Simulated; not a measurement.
Input file for the program: R-CCSD(T)/aug-cc-pV(T+d)Z on SO2 (SMILES O=S=O). Files ending in .json are basis or fitting sets from the Basis Set Exchange.

Input:
```yaml
crystal:
  periodic: [false, false, false]
  atoms:
    - {symbol: O, position_ang: [0.16509711, 1.20924521, 3.47304584]}
    - {symbol: S, position_ang: [0.40659848, -0.20337849, 3.35081768]}
    - {symbol: O, position_ang: [-0.71235781, -1.10561971, 3.40262023]}
basis:
  gaussian:
    orbitals: aug-cc-pV_T+d_Z.json
magnetization: {spin_polarized: false}
correlation: {method: ccsd_t, electrons: outside_noble_gas}
scf: {lower_state_search: off}
```

The head of its log:

```
WARN dft: RAYON_NUM_THREADS=1 ignored (pool sized by the plan → 1); use --threads N
Functional definition: HF
these checks for a lower state are left out or cut short: stability, starts, cluster_reference, orbital_swaps, neighbouring_geometries, increment
integrals: 0.33 GiB planned
896 factors; integrals over basis functions are off by at most 6.4e-4 eV
mean field: 0.31 GiB planned
mean field evaluation 1: about -14889.1609 eV, gradient 4.6e1 eV
mean field evaluation 2: about -14889.1665 eV, gradient 4.6e1 eV
mean field evaluation 4: about -14892.9241 eV, gradient 2.8e0 eV
mean field evaluation 8: about -14892.9530 eV, gradient 3.4e-4 eV
mean field -14892.95298170 eV, -547.3059272713 hartree, gradient 3.6e-6 eV, S^2 0.000000; 0 other end points of the search recorded, 0 dependent functions left out
7 core orbitals not correlated
reference -14892.95298170 eV, -547.3059272713 hartree; 9, 9 occupied and 131, 131 virtual orbitals, 896 factors
```

Predict the final total energy.

-548.0062 hartree (reference determinant -547.3059, T1 diagnostic 0.021).
